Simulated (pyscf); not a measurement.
H₃C–Zn–OH (SMILES [CH3][Zn][OH]) + H₂O (SMILES O) → CH₄ (SMILES C) + HO–Zn–OH (SMILES [OH][Zn][OH]) (four-centre exchange; singlet surface; C–Zn, H–O broken, C–H, O–Zn formed). Optimised with ωB97X-D3(BJ)/def2-SVP in PySCF. The saddle is an unusual, strained one, with a methyl hydrogen tipped towards Zn. Energies in eV from the separated reactants.

```csv
level,barrier,reaction energy
ωB97X-D3(BJ)/def2-TZVP,2.05,-0.50
r²SCAN/def2-TZVP,1.89,-0.54
PBE0-D3(BJ)/def2-TZVP,1.97,-0.45
M06-2X/def2-TZVP,[?],[?]
ωB97M-D3(BJ)/def2-TZVP,2.04,-0.48
HF/def2-TZVP,[?],-0.66
```

Q: Some entries are withheld; supply them.

A: 
- M06-2X/def2-TZVP, barrier: 1.77
- M06-2X/def2-TZVP, reaction energy: -0.55
- HF/def2-TZVP, barrier: 2.39

The functionals in the table span 0.28 eV in this barrier, from M06-2X to ωB97X-D3(BJ)/def2-TZVP. On the reactant side the descent ends in an adduct with a O–Zn contact, 0.55 eV under the separated species and 2.60 eV under the saddle at ωB97X-D3(BJ)/def2-TZVP. What is counted as formed (O–Zn) is already present as a longer contact in the reactant adduct; forming that adduct is a step of its own. Only this strained saddle was located. The usual four-centre saddle, in which the methyl carbon faces both Zn and the incoming proton, should lie well lower, so these barriers compare levels at one geometry and aren't the barrier to hydrolysis. Elements up to Kr have no core potential and no relativistic terms here.
